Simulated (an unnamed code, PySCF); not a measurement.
Gas-phase reaction (SMILES): [SiH3] (SiH3) -> [SiH2] (SiH2) + H atom; the H-Si bond at the site shown breaks (other sites are not compared here).

Each molecule is optimised on its own at B3LYP-D3(BJ)/def2-TZVP (unnamed code). Cores are frozen in the correlated levels unless marked. UHF or UKS for open shells. Spin-orbit coupling is left out. Non-relativistic. Basis-set limits of correlation are two-point, X^-3; Hartree-Fock from the larger set. Unstable Hartree-Fock reference: [SiH2] (SiH2). Thermal terms are rigid-rotor harmonic-oscillator values from B3LYP-D3(BJ) frequencies (PySCF) at 298.15 K and 1 atm. 1 Eh = 627.5095 kcal/mol. Atoms have translation alone. Electronic entropy comes from spin alone.

```
species        E, CCSD(T)/CBS(def2-TZVPPD,def2-QZVPPD) (unnamed code) (Eh)  E, wB97M-V/def2-TZVPD (unnamed code) (Eh)  H - E (Eh)  G - E (Eh)
-------------  -----------------------------------------------------  -----------------------------------  ----------  ----------
[SiH3] (SiH3)                                             -290.80421                           -291.19666     0.02515     0.00052
[SiH2] (SiH2)                                             -290.18551                           -290.58837     0.01540    -0.00815
H atom                                                      -0.49998                             -0.49411     0.00236    -0.01065
```

Q: Work out ΔE and ΔH, ΔG, ΔS and the equilibrium constant at 298.15 K at the first level, then ΔH at the second.

A: 
1. ΔE = [(-290.18551) + (-0.49998)] - [(-290.80421)] = 0.11872 Eh = 74.5 kcal/mol at CCSD(T)/CBS(def2-TZVPPD,def2-QZVPPD).
2. The terms H - E add up to -0.00739 Eh, so ΔH = (0.11872 + (-0.00739))×627.5095 = 69.9 kcal/mol.
3. The terms G - E add up to -0.01932 Eh, so ΔG = 62.4 kcal/mol, and ΔS = (-0.00739 - (-0.01932))×627509.5/298.15 = 25.1 cal/(mol K).
4. log10 K = -ΔG/(RT ln 10) = -45.7, with RT ln 10 = 1.3642 kcal/mol.
5. With ΔH and ΔS taken as constant, ΔG changes sign near ΔH/ΔS = 2780 K, a rough figure that leaves out heat capacities.
6. At wB97M-V/def2-TZVPD the same steps give ΔE = 71.6 and ΔH = 67.0 kcal/mol, a shift of -2.9 from the first level.
7. Tabulated enthalpies of formation ([SiH3] (SiH3) 47.9 kcal/mol, G2/97 table; [SiH2] (SiH2) 65.2 kcal/mol, G2/97 table; H atom 52.1 kcal/mol, ATcT 1.112) give ΔH = 69.4, so the errors are +0.5 and -2.4 kcal/mol; the tables hold anharmonic motion, scalar relativity, spin-orbit effects, which both levels lack, and core correlation, which the frozen-core level lacks. G2/97 and CRC values are older and not checked against later work.
